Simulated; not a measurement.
The input, for the program:

```yaml
crystal:
  periodic: [false, false, false]
  atoms:
    - {symbol: Br, position_ang: [0.000000, -0.022072, -0.002661]}
    - {symbol: H, position_ang: [0.000000, 0.771451, -0.832254]}
    - {symbol: H, position_ang: [0.000000, 0.978303, 1.043186]}
basis:
  gaussian: {orbitals: cc-pVDZ}
total_charge: 1
magnetization: {spin_polarized: false}
hamiltonian: {pseudopotentials: {relativity: none}}
correlation: {method: mp2, electrons: valence}
output: {forces: true}
```

```sh
$ dft run in.yaml --threads 1 --pin off --events-out ev --progress --plain --max-ram 2393MiB
```

The program prints:

```
403 factors; integrals over basis functions are off by at most 1.1e-3 eV
mean field evaluation 1: about -70017.6703 eV, gradient 1.4e1 eV
mean field evaluation 2: about -70017.6757 eV, gradient 1.4e1 eV
mean field evaluation 4: about -70018.3670 eV, gradient 1.1e0 eV
mean field evaluation 8: about -70018.3750 eV, gradient 1.9e-4 eV
mean field -70018.37499013 eV, -2573.1278207281 hartree, gradient 1.8e-6 eV, S^2 0.000000; 0 other end points of the search recorded, 0 dependent functions left out
9 core orbitals not correlated: weight in the atoms' cores, before any rotation towards them, 1.000 or more for the frozen orbitals, at most 0.000 for the correlated occupied ones
reference -70018.37499013 eV, -2573.1278207281 hartree; 9, 9 occupied and 19, 19 virtual orbitals, 403 factors
second order -3.90451371 eV of doubles, -0.00000000 eV of singles
the calculation of the forces begins
Total energy: -70022.27950384 eV, -2573.2713089604 hartree
Atom 0 at     0.000000    -0.022072    -0.002661 Å, force     0.000000   -10.788531    11.622948 eV/Å
Atom 1 at     0.000000     0.771451    -0.832254 Å, force    -0.000000    10.936745   -11.598884 eV/Å
Atom 2 at     0.000000     0.978303     1.043186 Å, force    -0.000000    -0.148213    -0.024064 eV/Å
Dipole moment:     0.000000     0.378825     0.078194 e Å
```

Forces (eV/Å):
```
Br    0.000 -10.789  11.623
H     0.000  10.937 -11.599
H     0.000  -0.148  -0.024
```

Ran on 1 thread of Arm Neoverse V2, shared host: 0.51 s wall, 0.15 GiB peak host memory.
